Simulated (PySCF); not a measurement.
Compound: 2-methyl-3-butenenitrile, C5H7N.
Cartesian coordinates in Å at the PBE0-D3(BJ)/def2-SVP level; atoms count from 1:
```
atom  x, y, z in Å
C1     1.8399   -1.0062   -0.0022
C2     0.7734   -0.3473    0.4458
C3    -0.4213    0.0095   -0.4035
C4    -1.6999   -0.6864    0.0812
C5    -0.6053    1.4648   -0.4242
N6    -0.7571    2.6121   -0.4166
H7     1.9260   -1.3159   -1.0488
H8     2.6700   -1.2592    0.6617
H9     0.7142   -0.0419    1.4972
H10   -0.2161   -0.2978   -1.4433
H11   -1.9323   -0.3984    1.1170
H12   -2.5587   -0.4175   -0.5501
H13   -1.5605   -1.7760    0.0469
```

Theory: core-valence-separated Tamm–Dancoff BHandHLYP/aug-pcX-1 (pcseg-1 on H) in PySCF, non-relativistic, gas phase, PBE0-D3(BJ)/def2-SVP geometry. The energies are unshifted.

**Question.** What does the C 1s absorption edge look like?

**Answer.** 
```csv
E (eV),f,core hole on,main final orbital,polarisation
282.55,0.0594,C1,LUMO (44 %),normal to the local trigonal plane
282.80,0.0627,C2,LUMO (41 %),normal to the local trigonal plane
284.01,0.0628,C5,spread,across the triple bond
284.05,0.0654,C5,LUMO+8 (38 %),across the triple bond
285.81,0.0052,C4,LUMO (60 %),–
285.91,0.0100,C1,LUMO+1 (47 %),in the local trigonal plane
286.12,0.0195,C4,LUMO+1 (48 %),–
286.29,0.0160,C1,LUMO+3 (56 %),in the local trigonal plane
286.36,0.0327,C2,LUMO+3 (49 %),in the local trigonal plane
286.51,0.0287,C4,spread,–
286.56,0.0299,C4,spread,–
286.68,0.0021,C3,LUMO (57 %),–
286.82,0.0223,C3,spread,–
286.87,0.0036,C5,LUMO (47 %),mixed
287.10,0.0035,C2,LUMO+1 (50 %),in the local trigonal plane
287.18,0.0072,C4,LUMO+2 (33 %),–
287.18,0.0017,C1,LUMO+2 (47 %),mixed
287.27,0.0109,C4,spread,–
287.37,0.0051,C5,LUMO+1 (45 %),mixed
287.39,0.0087,C2,spread,mixed
287.42,0.0051,C1,LUMO+4 (59 %),mixed
287.57,0.0032,C2,LUMO+2 (44 %),mixed
287.76,0.0096,C3,LUMO+4 (30 %),–
```

The first line with a tenth or more of the strongest one's intensity is at 282.55 eV (f = 0.059), with the hole on C1 (terminal =CH2 carbon), polarised normal to the local trigonal plane: a 1s→π* resonance. The strongest listed is at 284.05 eV (f = 0.065; C5).

**Question.** Give energies, oscillator strengths and core holes at the N K edge.

**Answer.** 
```tsv
E (eV)	f	core hole on	main final orbital	polarisation
397.28	0.0626	N6	spread	across the triple bond
397.40	0.0627	N6	LUMO+8 (37 %)	across the triple bond
400.87	0.0004	N6	LUMO+4 (46 %)	–
401.67	0.0011	N6	LUMO (35 %)	mixed
401.80	0.0008	N6	LUMO+3 (51 %)	–
402.01	0.0002	N6	LUMO+2 (59 %)	–
402.10	0.0004	N6	LUMO+1 (38 %)	–
```

The first line with a tenth or more of the strongest one's intensity is at 397.28 eV (f = 0.063), with the hole on N6 (nitrile nitrogen), polarised across the triple bond: a 1s→π* resonance. The strongest listed is at 397.40 eV (f = 0.063; N6).

Roots within 0.03 eV whose holes lie on the same, on equivalent or on shared atoms are summed into one line, and the highest roots are left out, as the search may have cut off their partners. Final orbitals are the ground state's empty Kohn–Sham orbitals. A dash: too weak, shared between unlike atoms, or no plane or axis to refer to.

**Question.** What length of transition dipole belongs to the line at 282.55 eV?

**Answer.** From f = (2/3) ΔE |μ|² in atomic units, with ΔE = 10.383 Eh and f = 0.0594: |μ| = 0.093 au = 0.24 D.

Only the lowest roots of each edge were sought.

One conformer stands for the species.

Cost: the PySCF run behind this (13 atoms in its input) needed 46 s (wall time) on one thread (processor not recorded).
